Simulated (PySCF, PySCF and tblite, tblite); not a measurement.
# C₄H₆O: conformers and averaged spectra, part 2 of 2

PySCF and tblite. Atoms count from 0. The steps go on from the part before.

## 8. Couplings, conformer 2: B3LYP/pcJ-1

What the job is given:

```
{"job": {"xc": "B3LYP", "basis": "pcJ-1", "kind": "j"}, "charge": 0, "multiplicity": 1}
C      2.291362    -0.925717     0.486971
C      1.027632    -0.592266     0.440805
C     -0.247664    -0.272091     0.442194
O     -0.824000     0.540752    -0.475773
C     -2.223461     0.588524    -0.432813
H      2.668123    -1.826011    -0.014209
H      3.028783    -0.315917     1.023821
H     -0.905557    -0.659244     1.233004
H     -2.545787     1.308459    -1.195984
H     -2.593564     0.929616     0.551564
H     -2.677757    -0.393031    -0.659792
```

What it wrote:

```text
coarse grid: 9152 points
cycle   1  E = -231.0732862580  dE =  5.657e-01  |g| = 5.614e-01  |ddm| = 2.860e+00
cycle   2  E = -231.0094017390  dE =  6.388e-02  |g| = 8.251e-01  |ddm| = 1.195e+00
cycle   3  E = -231.1317769283  dE = -1.224e-01  |g| = 1.037e-01  |ddm| = 7.754e-01
cycle   4  E = -231.1333407535  dE = -1.564e-03  |g| = 4.868e-02  |ddm| = 1.018e-01
cycle   5  E = -231.1338427993  dE = -5.020e-04  |g| = 1.981e-02  |ddm| = 4.915e-02
cycle   6  E = -231.1339384242  dE = -9.562e-05  |g| = 2.908e-03  |ddm| = 1.617e-02
cycle   7  E = -231.1339402584  dE = -1.834e-06  |g| = 2.829e-04  |ddm| = 2.617e-03
final grid: 88272 points
cycle   8  E = -231.1853186721  dE = -1.103e-04  |g| = 5.781e-03  |ddm| = 2.216e-02
cycle   9  E = -231.1853150617  dE =  3.610e-06  |g| = 7.107e-03  |ddm| = 7.710e-03
cycle  10  E = -231.1853247866  dE = -9.725e-06  |g| = 1.462e-03  |ddm| = 4.784e-03
cycle  11  E = -231.1853251273  dE = -3.407e-07  |g| = 5.679e-04  |ddm| = 1.551e-03
cycle  12  E = -231.1853251945  dE = -6.722e-08  |g| = 1.519e-04  |ddm| = 4.943e-04
cycle  13  E = -231.1853252004  dE = -5.867e-09  |g| = 1.595e-05  |ddm| = 1.286e-04
cycle  14  E = -231.1853252004  dE = -3.888e-11  |g| = 9.424e-06  |ddm| = 1.805e-05
converged SCF energy = -231.1853252004

Indirect spin-spin couplings (Hz)
  i      j    bonds     total        FC       PSO       DSO        SD
  0 C    1 C    1    117.438   125.587    -8.284     0.135         -
  0 C    2 C    2     11.694    12.166    -0.340    -0.132         -
  0 C    3 O    3     -2.494    -2.332    -0.199     0.037         -
  0 C    4 C    4      0.391     0.344     0.124    -0.077         -
  0 C    5 H    1    179.224   178.118     0.597     0.509         -
  0 C    6 H    1    179.060   177.958     0.592     0.510         -
  0 C    7 H    3      6.951     6.953     0.419    -0.420         -
  0 C    8 H    5      0.224     0.235     0.248    -0.259         -
  0 C    9 H    5     -0.360    -0.352     0.238    -0.245         -
  0 C   10 H    5     -0.354    -0.342     0.209    -0.221         -
  1 C    2 C    1    136.030   143.617    -7.808     0.221         -
  1 C    3 O    2    -11.488   -11.496    -0.010     0.019         -
  1 C    4 C    3      5.921     5.865     0.163    -0.106         -
  1 C    5 H    2     -4.589    -2.893    -1.183    -0.513         -
  1 C    6 H    2     -5.136    -3.436    -1.187    -0.514         -
  1 C    7 H    2      6.249     7.608    -0.973    -0.385         -
  1 C    8 H    4      1.081     1.124     0.334    -0.377         -
  1 C   10 H    4      0.171     0.192     0.237    -0.258         -
  2 C    3 O    1     22.979    19.947     3.156    -0.124         -
  2 C    4 C    2     -1.027    -0.734    -0.237    -0.055         -
  2 C    5 H    3      8.889     8.857     0.409    -0.377         -
  2 C    6 H    3      8.859     8.826     0.406    -0.372         -
  2 C    7 H    1    186.416   185.296     0.079     1.042         -
  2 C    8 H    3     16.647    16.727     0.558    -0.638         -
  2 C    9 H    3      3.630     3.741    -0.068    -0.042         -
  2 C   10 H    3      2.022     2.110    -0.022    -0.065         -
  3 O    4 C    1     22.123    22.807    -0.583    -0.101         -
  3 O    7 H    2     -2.222    -1.936    -0.511     0.226         -
  3 O    8 H    2    -15.151   -14.507    -0.740     0.096         -
  3 O    9 H    2     -2.364    -1.776    -0.766     0.178         -
  3 O   10 H    2     -2.756    -2.176    -0.756     0.176         -
  4 C    6 H    5     -0.211    -0.197     0.238    -0.252         -
  4 C    7 H    3      7.779     7.769    -0.063     0.072         -
  4 C    8 H    1    151.436   150.517     0.241     0.678         -
  4 C    9 H    1    144.659   143.660     0.280     0.719         -
  4 C   10 H    1    146.314   145.336     0.265     0.714         -
  5 H    6 H    2    -10.838   -11.077     3.766    -3.526         -
  5 H    7 H    4     -8.022    -7.878     1.174    -1.318         -
  5 H    8 H    6     -0.249    -0.159     0.748    -0.837         -
  5 H    9 H    6      0.751     0.848     0.805    -0.903         -
  5 H   10 H    6      0.637     0.721     0.449    -0.533         -
  6 H    7 H    4     -7.966    -7.823     1.170    -1.313         -
  6 H    8 H    6     -0.271    -0.181     0.748    -0.838         -
  6 H    9 H    6      0.708     0.798     0.602    -0.692         -
  6 H   10 H    6      0.731     0.831     0.816    -0.916         -
  7 H    8 H    4     -0.499    -0.378     1.941    -2.063         -
  8 H    9 H    2    -12.939   -12.897     2.535    -2.577         -
  8 H   10 H    2    -12.552   -12.517     2.557    -2.592         -
  9 H   10 H    2     -8.574    -8.589     2.502    -2.487         -
```

Run time: 13 s. Hardware: 1 thread of Arm Neoverse V1, shared host; peak memory 0.85 GiB.

In short: HOMO -6.16 eV, LUMO -0.25 eV; dipole 1.57 D.

## 9. Boltzmann average: properties at PBE0/pcSseg-1 in benzene

What the job is given:

```
{"job": {"study": "conf", "smiles": "C=C=COC", "search": {"seed": 3888, "n_embed": 60, "ff_keep": 14, "window": 3.0, "nmax": 4, "temps": [250, 273.15, 298.15, 323.15, 373.15], "t_ref": 298.15, "order": 0.0005, "geom": true}, "level": {"nmr": {"xc": "PBE0", "basis": "pcSseg-1", "solvent": "benzene"}, "j": {"xc": "B3LYP", "basis": "pcJ-1"}}, "kind": "conf"}, "charge": 0, "multiplicity": 1}
C      1.832224     0.888682     0.807968
C      1.015065    -0.011877     0.321789
C      0.232916    -0.951949    -0.168783
O     -1.078112    -0.852349    -0.471453
C     -1.671021     0.395273    -0.231594
H      1.974197     1.015392     1.888772
H      2.413751     1.552910     0.156100
H      0.622232    -1.952785    -0.380631
H     -2.724864     0.313375    -0.526286
H     -1.183103     1.191297    -0.821768
H     -1.606332     0.671060     0.836015
```

What it wrote:

```text
conformer  sym    E(xTB)   E(DFT)   G(298.15 K)  weight  dipole/D
    1     Cs      0.000    0.000    0.000   0.9882    1.280
    2     C1      3.277    3.610    2.622   0.0118    1.777

mean shielding (ppm) by class
class atoms           250 K   273.15 K   298.15 K   323.15 K   373.15 K
  0 C  0             86.144     86.157     86.175     86.199     86.264
  1 C  1            -32.895    -32.895    -32.895    -32.895    -32.895
  2 C  2             55.058     55.062     55.068     55.075     55.095
  3 O  3            268.245    268.307      268.4    268.522    268.851
  4 C  4            128.879    128.869    128.854    128.834     128.78
  5 H  5,6           25.328     25.328     25.329     25.331     25.334
  6 H  7              24.21     24.212     24.214     24.218     24.227
  7 H  8,9,10        27.881      27.88      27.88     27.879     27.877
```

Energies: PBE0/pcSseg-1 in benzene with D3(BJ).

Conformer by conformer (298 K):

```tsv
no.	group	mirror pair	ΔE xTB	ΔE DFT	ΔG	weight (%)	μ (D)	C1–C2–O3–C4 (°)	A, B, C (GHz)
1	Cs	no	0.00	0.00	0.00	98.8	1.28	0	12.41, 3.34, 2.73
2	C1	yes	3.28	3.61	2.62	1.2	1.78	170	36.30, 2.28, 2.21
```

Energies in kcal/mol. ΔG holds xTB vibrations and rotation, symmetry numbers and mirror pairs.

Weights (%) by temperature:

```tsv
no.	250 K	273 K	298 K	323 K	373 K
1	99.6	99.3	98.8	98.2	96.6
2	0.4	0.7	1.2	1.8	3.4
```

How the weights hang on the way they are made:

```tsv
scheme	1	2	mean μ (D)
DFT free energy	99	1	1.29
DFT energy, symmetry counted	100	0	1.28
DFT energy alone	100	0	1.28
xTB energy, symmetry counted	99	1	1.28
xTB free energy	98	2	1.29
lowest conformer only	100	0	1.28
equal weights	50	50	1.53
```

Shifts against references run at the same level ($^{13}$C TMS 184.9, $^{17}$O H2O 338.8, $^{1}$H TMS 31.25 ppm of shielding), by class of atoms, at 298 K:

```tsv
atoms	environment	no. 1	no. 2	average
C1	central carbon of an allene	217.8	217.8	217.8
C2	terminal carbon of a cumulated C=C=C unit	129.8	128.6	129.8
C0	terminal carbon of a cumulated C=C=C unit	98.7	94.7	98.7
C4	methyl carbon bonded to O	56.0	59.3	56.0
H7	hydrogen on a terminal carbon of a cumulated C=C=C unit	7.05	6.48	7.04
H5, H6	hydrogen on a terminal carbon of a cumulated C=C=C unit	5.93	5.73	5.93
H8, H9, H10	hydrogen on a methyl carbon bonded to O	3.37	3.50	3.38
O3	ether oxygen	70.6	50.3	70.4
```

Couplings (Hz, B3LYP/pcJ-1; one pair named for each class), from conformers that hold 100 % of the weight:

```tsv
pair	bonds	no. 1	no. 2	average
C2–H7	1	200.6	186.4	200.4
C0–H5	1	178.4	179.1	178.4
C4–H8	1	148.6	147.5	148.6
C1–C2	1	125.1	136.0	125.2
C0–C1	1	115.9	117.4	115.9
C2–O3	1	27.4	23.0	27.3
O3–C4	1	22.3	22.1	22.3
O3–H7	2	-23.3	-2.2	-23.1
H8–H9	2	-11.3	-11.3	-11.3
H5–H6	2	-8.9	-10.8	-8.9
C1–H7	2	7.3	6.2	7.3
O3–H8	2	-6.6	-6.8	-6.6
C1–O3	2	5.0	-11.5	4.8
C1–H5	2	-4.2	-4.9	-4.2
C4–H7	3	9.1	7.8	9.1
C2–H5	3	8.2	8.9	8.2
C0–H7	3	7.0	7.0	7.0
C2–H8	3	6.3	7.4	6.3
C0–O3	3	-0.8	-2.5	-0.8
H5–H7	4	-7.7	-8.0	-7.7
O3–H5	4	-0.6	0.0	-0.6
H7–H8	4	-0.5	-0.2	-0.5
```

Effective distances for nuclear Overhauser effects, ⟨r⁻⁶⟩^(−1/6) over all pairs of two classes (Å): H7···H8 3.70; H5···H7 3.97.

## 10. Outcome

What follows sums up all 2 parts.

```
                                           quantity                                                value
                                         conformers  2; the first in weight is no. 1 (Cs), 99 % at 298 K
                            root-mean-square dipole                                               1.29 D
averaged $^{13}$C shifts (PBE0/pcSseg-1 in benzene)                         217.8, 129.8, 98.7, 56.0 ppm
 averaged $^{1}$H shifts (PBE0/pcSseg-1 in benzene)                                 7.04, 5.93, 3.38 ppm
```

At 298 K conformer 1 holds 99 % of the ensemble (100 % at 250 K, 97 % at 373 K).
